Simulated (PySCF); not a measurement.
Compound: C5H12P (charge +1).
Structure used (PBE0-D3(BJ)/def2-SVP), in Å, numbered top down from 1:
```xyz
18
C5H12P angstrom
C      2.2598    0.1465   -0.1740
C      1.0417   -0.6299    0.2540
C      0.1450   -1.3191   -0.7790
P     -0.6351    0.0263    0.1097
C     -1.8396   -0.3776    1.3761
C     -0.9156    1.5690   -0.7612
H      3.0787   -0.5585   -0.3837
H      2.0860    0.7290   -1.0902
H      2.5949    0.8297    0.6183
H      1.1714   -1.2019    1.1828
H     -0.2052   -2.3366   -0.5734
H      0.3693   -1.1354   -1.8366
H     -2.8404   -0.4541    0.9252
H     -1.8422    0.4048    2.1493
H     -1.5712   -1.3409    1.8322
H     -1.8753    1.5219   -1.2971
H     -0.1040    1.7347   -1.4827
H     -0.9363    2.3996   -0.0401
```

Computed with PySCF at PBE0/pcSseg-1, non-relativistic, on one gas-phase PBE0-D3(BJ)/def2-SVP geometry that isn't relaxed in the solvent. The solvent is an IEF-PCM continuum (van der Waals radii × 1.2). The model holds no explicit solvent molecules, cavitation or dispersion.

```tsv
run	E − E(gas) (kJ/mol)	HOMO (eV)	HOMO–LUMO gap (eV)
gas	0.00	-12.93	8.65
P	-221.50	-8.64	8.73
Q	-178.56	-9.46	8.70
```

Problem. The runs were made in acetonitrile and chloroform. Which run belongs to which solvent?

Solution. P = acetonitrile, Q = chloroform. The dielectric constants are 4.711 (chloroform), 35.69 (acetonitrile), and the energy falls further as ε rises. In this model the ground state sees the solvent through ε alone.

Problem. How constant is the ratio of the lowering to 1 − 1/ε?

Solution. 
```json
{"solvent": "chloroform", "1 − 1/ε": "0.788", "E − E(gas) (kJ/mol)": "-178.56", "ratio (kJ/mol)": "-226.7", "polarisation term (kJ/mol)": "-180.04"}
{"solvent": "acetonitrile", "1 − 1/ε": "0.972", "E − E(gas) (kJ/mol)": "-221.50", "ratio (kJ/mol)": "-227.9", "polarisation term (kJ/mol)": "-224.45"}
```

The ratio changes by +0.5 % in size from chloroform to acetonitrile. The polarisation term is half the interaction of the solute with the induced surface charges.

Cost: 3 timed runs behind this (PBE0/pcSseg-1 NMR shielding; inputs of 18 atoms) needed 21 to 29 s of wall time each, on one thread of Arm Neoverse V1. The hosts were shared, so the times are rough.
